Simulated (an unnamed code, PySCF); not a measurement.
Species: CH3O2, charge 0, multiplicity 2. It need not be the lowest isomer of its formula. SMILES: [O]CO
Structure (B3LYP-D3(BJ)/def2-TZVP (unnamed code) minimum search):
```
C
O 1 1.3207
O 1 1.4050 2 117.95
H 3 0.9661 1 107.56 2 23.18
H 1 1.1083 2 110.95 3 -124.14
H 1 1.1198 5 104.24 2 113.47
```
Charge 0, spin multiplicity 2.


Wanted: enthalpy of formation at 298 K (from the atomisation energy, B3LYP-D3(BJ)/def2-TZVP harmonic zero-point and thermal terms from PySCF, and the atoms' enthalpies of formation in the G2/97 table; no spin-orbit terms, and no core term in the frozen-core levels), in kJ/mol. Cores are frozen in the correlated levels unless marked. Open shells are spin-unrestricted. Spin-orbit coupling is left out. No relativistic terms. The coupled-cluster limit lacks core correlation, which all-electron functionals hold. CBS(X,Y): correlation extrapolated as X^-3; Hartree-Fock from the larger set. The bracket is a focal-point correction in the basis named.

| level | program | enthalpy of formation at 298 K (kJ/mol) |
|---|---|---|
| HF/6-31G | unnamed code | 733.1 |
| HF/aug-cc-pVDZ | unnamed code | 539.5 |

### Question
Predict the RI-MP2/CBS(cc-pVTZ,cc-pVQZ)+[CCSD(T)-MP2]/cc-pVTZ result (unnamed code).

### Answer
-170.6 kJ/mol
